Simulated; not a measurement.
One start relaxed at several levels (unnamed code in def2-TZVP; correlated levels with the program's default frozen cores; the program runs unrestricted): SiH4, multiplicity 3.

```xyz
5

Si     0.0288    -0.0363     0.0063
H     -0.1914     1.2188    -0.7971
H     -0.7481     0.1729     1.2753
H      1.4248    -0.2168     0.2721
H     -0.5141    -1.1386    -0.7567
```
Charge 0, spin multiplicity 3.

MP2 started from a stationary point reached with r2SCANh/def2-TZVP; CCSD(T) started from a stationary point reached with r2SCANh/def2-TZVP. Bonds are judged by distance (1.2 times the sum of covalent radii, 1.32 for bridging hydrogen, 1.5 where pieces are held stiffly; atoms across a flat four-ring of two O, N, S or halogen bridges, and doubly bridged s-block atoms, are not joined).

The multiplicity alone is fixed; the levels may sit in different spatial states.

```
level                                                     first stationary point  lowering from it (kcal/mol)                                                final structure  point group  Si–H bonds (Å)  lowest mode (cm⁻¹)  rough cost (core-s, shared machine)
---------  ---------------------------------------------------------------------  ---------------------------  -------------------------------------------------------------  -----------  --------------  ------------------  -----------------------------------
r2SCANh                                      minimum of the loosely bound pieces                          0.0  complex of H3Si + H (closest contact H···H 2.7 Å), [H].[SiH3]           Cs  1.482 to 1.483                 106                                  100
CAM-B3LYP  very flat minimum (lowest mode 11 cm⁻¹; its symmetry is not resolved)                          0.0   separated H3Si + H (closest contact H···H 6.0 Å), [H].[SiH3]           Cs           1.479                  11                                   90
MP2        very flat minimum (lowest mode 13 cm⁻¹; its symmetry is not resolved)                          0.0   separated H3Si + H (closest contact H···H 4.0 Å), [H].[SiH3]           Cs           1.477                  13        70 (from a pre-relaxed start)
CCSD(T)            shallow minimum of a very loose contact (lowest mode 29 cm⁻¹)                          0.0                                                            [?]           Cs             [?]                  29       400 (from a pre-relaxed start)
```

Estimate the withheld CCSD(T) entries.


- CCSD(T), final structure: separated H3Si + H (closest contact H···H 3.9 Å), [H].[SiH3]
- CCSD(T), Si–H bonds (Å): 1.482

Which piece holds the spin is not read from the run. Distances between the pieces and their soft modes are only loosely converged.
r2SCANh: At this level the state lies 91.5 kcal/mol above the end found at multiplicity 1.
r2SCANh: At the end point <S²> = 2.01.
CAM-B3LYP: At this level the state lies 95.9 kcal/mol above the end found at multiplicity 1.
CAM-B3LYP: At the end point <S²> = 2.00.
MP2: At this level the state lies 91.0 kcal/mol above the end found at multiplicity 1.
MP2, CCSD(T): At the end point <S²> of the reference = 2.00.
CCSD(T): At this level the state lies 93.6 kcal/mol above the end found at multiplicity 1.
